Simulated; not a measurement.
C3H5F, SMILES `C=C(C)F` at its PBE0-D4/def2-TZVP geometry, where that method's forces vanish. Charge 0, multiplicity 1.

| atom | x (Å) | y (Å) | z (Å) |
| --- | --- | --- | --- |
| C1 | -0.7073 | -1.1359 | -0.4471 |
| C2 | 0.2429 | -0.2235 | -0.3489 |
| C3 | 0.3166 | 0.9447 | 0.5575 |
| F4 | 1.3218 | -0.3041 | -1.1520 |
| H5 | -0.6301 | -1.9440 | -1.1618 |
| H6 | -1.5767 | -1.0804 | 0.1920 |
| H7 | 1.2104 | 0.8824 | 1.1842 |
| H8 | 0.3856 | 1.8697 | -0.0213 |
| H9 | -0.5632 | 0.9911 | 1.1975 |

For each bond, give half the difference of the two atoms' forces along it (eV/Å; positive pushes the atoms apart) under PBE-D4, r2SCAN-D4, B3LYP-D4, ωB97M-V in def2-TZVPP. (An estimate is asked.)

Computed: 
```
 bond  length (Å)  PBE-D4  r2SCAN-D4  B3LYP-D4  ωB97M-V
C1–C2       1.321    0.32       0.12     -0.04    -0.18
C1–H5       1.082    0.00      -0.09     -0.08    -0.04
C1–H6       1.080   -0.01      -0.07     -0.07    -0.04
C2–C3       1.480   -0.21      -0.07      0.07     0.21
C2–F4       1.347    0.50       0.31      0.38     0.28
C3–H7       1.093    0.12      -0.02     -0.05    -0.11
C3–H8       1.093    0.12      -0.02     -0.05    -0.11
C3–H9       1.089    0.10      -0.02     -0.06    -0.08
```

B3LYP here is the variant with VWN-RPA as its local correlation; programs differ in this.

Wall times of runs on this molecule (9 atoms): PBE-D4/def2-TZVPP single point, 1.3 s; PBE0-D4/def2-TZVPP single point, 1.4 s; r2SCAN-D4/def2-TZVPP single point, 2.5 s; B97M-V/def2-TZVPP single point, 4.1 s; PBE0-D4/def2-TZVP relaxation, 11 s; PBE0-D4/def2-TZVP vibrational analysis, 53 s. They ran on 4 threads of Arm Neoverse V1. The hosts were shared, so the times are rough. The program was a development build.
